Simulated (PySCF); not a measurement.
Theory: core-valence-separated Tamm–Dancoff BHandHLYP/aug-pcX-1 (pcseg-1 on H) in PySCF, non-relativistic, gas phase, PBE0-D3(BJ)/def2-SVP geometry. BHandHLYP without relativity tends to put these K edges a few eV too low, so spacings mean more than positions.

Main lines of an unknown, eV (oscillator strength): C K: 283.0 (0.066), 283.2 (0.056), 283.3 (0.063), 283.5 (0.059), 285.5 (0.009); F K: 685.0 (0.027), 686.5 (0.006), 688.0 (0.005). Listed: the first five lines at most of each edge with a tenth or more of its strongest line's intensity; roots within 0.03 eV on the same or equivalent atoms are summed. Only the lowest roots were sought, and the top ones are left out.

Question: Which candidate gives them?
A. `C1[C@@H](F)[C@@H]2[C@H]1C2`
B. `C[C@@]12C[C@@H]1[C@H]2F`
C. `CC(=C=C)CF`

Answer: C. 

- `C=C=C(C)CF`: C K: 283.0 (0.066), 283.2 (0.056), 283.3 (0.063), 283.5 (0.059), 285.5 (0.009); F K: 685.0 (0.027), 686.5 (0.006), 688.0 (0.005). First C line listed at 283.0 eV, hole on the central carbon of cumulated double bonds; first F line listed at 685.0 eV, hole on the alkyl fluorine.
- `C[C@@]12C[C@@H]1[C@H]2F`: C K: 285.6 (0.008), 286.1 (0.037), 286.2 (0.009), 286.2 (0.044), 286.3 (0.010); F K: 686.0 (0.021), 686.9 (0.013), 687.3 (0.002), 687.8 (0.008), 688.3 (0.003). First C line listed at 285.6 eV, hole on the methyl carbon; first F line listed at 686.0 eV, hole on the alkyl fluorine.
- `F[C@@H]1C[C@@H]2C[C@@H]21`: C K: 285.8 (0.016), 285.9 (0.027), 286.0 (0.015), 286.2 (0.037), 286.2 (0.028); F K: 685.7 (0.017), 686.5 (0.015), 686.9 (0.003), 687.0 (0.008). First C line listed at 285.8 eV, hole on the four-membered-ring carbon; first F line listed at 685.7 eV, hole on the alkyl fluorine.

One conformer each; other structures than these candidates weren't tested.

Shape of the structure used: `[CH2:1]=[C:2]=[C:3]([CH3:4])[CH2:5][F:6]`: C2–C3–C5–F6 -127°.

Cost: 3 timed runs behind this (inputs of 13 atoms) took 14 to 80 s of wall time each, on one thread of Intel Xeon 6975P-C (where recorded). Some hosts were shared with other jobs.
